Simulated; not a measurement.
`C#COC=N` at its PBE0-D4/def2-TZVP geometry, where that method's forces vanish. The species carries charge 0 and has multiplicity 1.

```xyz
8

C    -1.7230   -0.8820    0.3562
C    -0.5774   -0.8625    0.0079
O     0.6641   -0.8481   -0.3709
C     1.3176    0.3867   -0.3289
N     0.8512    1.4812    0.0296
H    -2.7409   -0.9293    0.6597
H     2.3357    0.2365   -0.6713
H    -0.1274    1.4175    0.3178
```

Task: What forces (eV/Å) does ωB97M-V/def2-TZVPP give on these atoms? (Best estimate.)

Result: the program gave:
```
C1   0.146  0.011 -0.043
C2  -0.687 -0.017  0.208
O3   0.382 -0.122 -0.141
C4   0.199  0.073 -0.047
N5  -0.075  0.034  0.030
H6   0.079  0.003 -0.024
H7  -0.095  0.023  0.034
H8   0.051 -0.006 -0.017
```

Wall times of runs on this molecule (8 atoms): PBE0-D4/def2-TZVPP single point, 2.9 s; PBE0-D4/def2-TZVP vibrational analysis, 1.8 min. They ran on 2 threads of Arm Neoverse V1. The hosts were shared with other jobs. The program was a development build.
